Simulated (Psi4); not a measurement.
# AlCl2 (SMILES [Cl][Al][Cl]) at U-wB97M-V/def2-TZVPD (sweep point 7)

Aim: the vertical ionisation energy of AlCl2 at U-wB97M-V/def2-TZVPD (sweep point 7), from 2 runs. 

The calculation is run with Psi4 1.11.

4 further runs of the same task are left out: 4 set aside as unsound or not needed.

## Step 1: The molecule

The species is AlCl2 (3 atoms), meant as a doublet with charge 0. As SMILES, `[Cl][Al][Cl]`. The coordinates come from a PBE0-D4/def2-TZVP relaxation.

Bond lengths: Cl1–Al2 2.102 Å, Al2–Cl3 2.102 Å. Angles: Cl1–Al2–Cl3 118.9°.

## Step 2: The energy at U-wB97M-V/def2-TZVPD (sweep point 7)

input.in reads:

```
memory 1600 mb

molecule {
  0 2
  Cl     1.374800     0.868300     0.838700
  Al    -0.432100     0.520700    -0.177200
  Cl    -0.953600    -1.453800    -0.674700
  units angstrom
  symmetry c1
}

set {
  basis def2-TZVPD
  reference uks
  puream true
  scf_type pk
  dft_radial_points 150
  dft_spherical_points 974
  maxiter 150
}

result, w = energy('wb97m-v', return_wfn=True)
```

On the command line:

```bash
$ psi4 input.in input.out -n 1
```

input.out:

```text
[...]
  Running in c1 symmetry.
[...]
  Nuclear repulsion =  153.526194826504110
[...]
  Multiplicity = 2
[...]
  Nalpha       = 24
  Nbeta        = 23
[...]
    Number of basis functions: 135
[...]
   @UKS iter   1: -1162.85631720042693   -3.92151e-01   3.03883e-03 DIIS/ADIIS
[...]
   @UKS iter   7: -1162.90688869300925   -5.89951e-07   9.57108e-07 DIIS
[...]
   @S^2 Observed:                7.511487440E-01
[...]
    Orbital Energies [Eh]
    ---------------------
    Alpha Occupied:
       1A   -101.869641     2A   -101.869632     3A    -56.376583
       4A     -9.643570     5A     -9.643560     6A     -7.345541
       7A     -7.345531     8A     -7.341784     9A     -7.341774
      10A     -7.341349    11A     -7.341339    12A     -4.356028
      13A     -2.871093    14A     -2.869858    15A     -2.866814
      16A     -0.949265    17A     -0.938175    18A     -0.552275
      19A     -0.489279    20A     -0.456704    21A     -0.452997
      22A     -0.435189    23A     -0.427844    24A     -0.308659
    Alpha Virtual:
      25A     -0.003570    26A      0.028393    27A      0.043510
[...]
  @UKS Final Energy: -1162.90688869300925
   => Energetics <=
    Nuclear Repulsion Energy =            153.5261948265041099
    One-Electron Energy =               -1914.1399789994047751
    Two-Electron Energy =                 655.4578764620849824
    DFT Exchange-Correlation Energy =     -57.9474800265998837
    Empirical Dispersion Energy =           0.0000000000000000
    VV10 Nonlocal Energy =                  0.1964990444065201
    Total Energy =                      -1162.9068886930092503
[...]
 Multipole Moments:
 ------------------------------------------------------------------------------------
     Multipole            Electronic (a.u.)      Nuclear  (a.u.)        Total (a.u.)
 ------------------------------------------------------------------------------------
 L = 1.  Multiply by 2.5417464519 to convert [e a0] to [Debye]
 Dipole X            :         -0.5292279            0.1098554           -0.4193725
 Dipole Y            :          0.6282656           -0.1303686            0.4978970
 Dipole Z            :          0.0000000           -0.0000000            0.0000000
 Magnitude           :                                                    0.6509798
[...]
```

Wall time 47 s (1 thread of AMD EPYC 9R45 (Zen 5), shared host); peak memory 1.1 GiB.

## Step 3: The singlet cation at the same level

job.dat reads:

```
memory 1.6 GB

molecule mol {
  1 1
  Cl     1.374800     0.868300     0.838700
  Al    -0.432100     0.520700    -0.177200
  Cl    -0.953600    -1.453800    -0.674700
  symmetry c1
}

set {
  basis def2-TZVPD
  puream true
  scf_type pk
  dft_radial_points 150
  dft_spherical_points 974
}

result, w = energy('wb97m-v', return_wfn=True)
```

On the command line:

```bash
$ psi4 -n 1 job.dat job.out
```

job.out:

```text
[...]
  Running in c1 symmetry.
[...]
  Nuclear repulsion =  153.526194826504110
[...]
  Multiplicity = 1
[...]
  Nalpha       = 23
  Nbeta        = 23
[...]
    Number of basis functions: 135
[...]
   @RKS iter   1: -1162.50925474785481   -4.50888e-02   3.04049e-03 ADIIS/DIIS
[...]
   @RKS iter   8: -1162.58730523314580   -1.03225e-07   3.27212e-07 DIIS
[...]
    Orbital Energies [Eh]
    ---------------------
    Doubly Occupied:
       1A   -102.100054     2A   -102.100047     3A    -56.678299
       4A     -9.870912     5A     -9.870903     6A     -7.573917
       7A     -7.573910     8A     -7.568372     9A     -7.568364
      10A     -7.568015    11A     -7.568007    12A     -4.651761
      13A     -3.167247    14A     -3.166190    15A     -3.160570
      16A     -1.163685    17A     -1.151887    18A     -0.763641
      19A     -0.694449    20A     -0.664205    21A     -0.661801
      22A     -0.642903    23A     -0.635521
[...]
  @RKS Final Energy: -1162.58730523314580
   => Energetics <=
    Nuclear Repulsion Energy =            153.5261948265041099
    One-Electron Energy =               -1902.9155486613876747
    Two-Electron Energy =                 644.4213511933672862
    DFT Exchange-Correlation Energy =     -57.8133991581844384
    Empirical Dispersion Energy =           0.0000000000000000
    VV10 Nonlocal Energy =                  0.1940965665548083
    Total Energy =                      -1162.5873052331457984
[...]
 Multipole Moments:
 ------------------------------------------------------------------------------------
     Multipole            Electronic (a.u.)      Nuclear  (a.u.)        Total (a.u.)
 ------------------------------------------------------------------------------------
 L = 1.  Multiply by 2.5417464519 to convert [e a0] to [Debye]
 Dipole X            :         -1.3851766            0.1098554           -1.2753212
 Dipole Y            :          1.6439180           -0.1303686            1.5135494
 Dipole Z            :          0.0000000           -0.0000000            0.0000000
 Magnitude           :                                                    1.9792110
[...]
```

It took 36 s on 1 thread of AMD EPYC 9R45 (Zen 5), shared host; peak memory 1.1 GiB.

## Step 4: Results

At U-wB97M-V/def2-TZVPD (sweep point 7):

```
                                          quantity           value
                       doublet AlCl2: total energy  -1162.90689 Eh
                      doublet AlCl2: dipole moment          1.65 D
 doublet AlCl2: HOMO energy (highest over α and β)        -8.40 eV
  doublet AlCl2: LUMO energy (lowest over α and β)        -1.95 eV
                               doublet AlCl2: ⟨S²⟩           0.751
                      singlet cation: total energy  -1162.58731 Eh
                       singlet cation: HOMO energy       -17.29 eV
                       singlet cation: LUMO energy        -8.95 eV
                     singlet cation: HOMO–LUMO gap         8.34 eV
vertical ionisation energy (to the singlet cation)        8.696 eV
```

What this shows: Removing an electron at fixed nuclei costs 8.70 eV (201 kcal/mol). 
